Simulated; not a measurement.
Antifluorite Na2Se, treated with PBEsol (PAW).

Settings: plane-wave cutoff 520 eV, 8×8×8 k mesh, Fermi–Dirac smearing 0.01 eV, scalar-relativistic PAW data made under PBE.

The cell is scaled about its equilibrium volume:

| V (Å³/atom) | P (GPa) | direct gap at Γ (eV) |
|---|---|---|
| 24.327 | 1.78 | 2.170 |
| 24.844 | 1.12 | 2.110 |
| 25.362 | 0.53 | 2.053 |
| 25.879 | 0.00 | 1.999 |
| 26.397 | -0.48 | 1.947 |
| 26.914 | -0.91 | 1.897 |
| 27.432 | -1.30 | 1.849 |

A straight line through the gaps at Γ against ln V gives a volume deformation potential dE_g(Γ)/d ln V of -2.7 eV: the gap at Γ widens under compression.

Spin–orbit coupling is not included.
